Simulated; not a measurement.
The gradient vanishes at this geometry of PH3.

```xyz
4

P      0.0000     0.0000     0.0000
H      1.3713     0.0000     0.0000
H     -0.6857     1.1876     0.0000
H     -0.6857    -1.1876     0.0000
```
Charge 0, spin multiplicity 1.

Q: Minimum or saddle, according to Hartree-Fock/6-31G*, restricted as run?

A: First-order saddle, 1249i cm⁻¹. Vibrational wavenumbers (cm⁻¹): 1249i, 1124, 1124, 2774, 2850, 2850. The lowest imaginary mode moves mainly H2, H3, H4. Stepping along it and relaxing lowers the energy by 1.64 eV: the bonds are kept, in a shape that is pyramidal, angles summing to 286° (that point against this one: sorted bond angles differing by up to 25°), and the point group is then C3v (minimum).
